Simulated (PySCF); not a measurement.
Gas-phase reaction: 5 CH3SiH + 3 SiH2 = C5H6 (cyclopentadiene) + 4 Si2H5

Energies from PySCF, thermal terms from the rigid-rotor harmonic-oscillator model, ideal gas at 1 bar. † marks an energy on the PBE0/def2-TZVP geometry and frequencies; other levels use their own. 6-31G* has spherical d functions here. Open shells (unrestricted): Si2H5 (multiplicity 2); the rest are closed-shell singlets. CH3SiH, Si2H5: computed as isolated molecules; such fragments, hydroxides, amides, oligomers or adducts are transient or little studied in the gas.

HF/def2-TZVP† gives ΔH°(298 K) = -889 kJ.

Q: What do PBE/def2-SVP, HF/6-31G*, PBE0/def2-QZVP† give?

A: PBE/def2-SVP: -911 kJ; HF/6-31G*: -843 kJ; PBE0/def2-QZVP†: -911 kJ. For scale, ΔH°(298 K) is -889 kJ at this level, -738 kJ at ωB97M-V/def2-TZVP†, and runs from -1003 to -731 kJ over the 19 levels computed.
